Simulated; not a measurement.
Relaxations of different proposals for one formula. PH3. Multiplicity 1 throughout.

Method: PBE-D3(BJ)/def2-TZVP, restricted as run.

|  | start | first stationary point | final structure | point group | ΔE (kcal/mol) |
|---|---|---|---|---|---|
| A | pyramidal, angles summing to 284° | minimum | same bonds, pyramidal, angles summing to 277° | C3v | 0.0 |
| B | T-shaped | first-order saddle (D3h; trigonal planar; against the end: H–P 1.39 against 1.43 Å; sorted bond angles differing by up to 28°) | same bonds, pyramidal, angles summing to 277° | C3v | 0.0 |
| C | trigonal planar | first-order saddle (D3h; trigonal planar; against the end: sorted bond angles differing by up to 28°) | same bonds, pyramidal, angles summing to 277° | C3v | 0.0 |

A symmetric start tends to keep its symmetry and may stop on a saddle point; such points were followed down their imaginary modes. ΔE is the electronic energy of the final structure above the lowest one found. Bonds are judged by distance (1.2 times the sum of covalent radii, 1.32 for bridging hydrogen, 1.5 where pieces are held stiffly; atoms across a flat four-ring of two O, N, S or halogen bridges, and doubly bridged s-block atoms, are not joined). An optimiser finds the nearest stationary point, so a lower structure may exist.
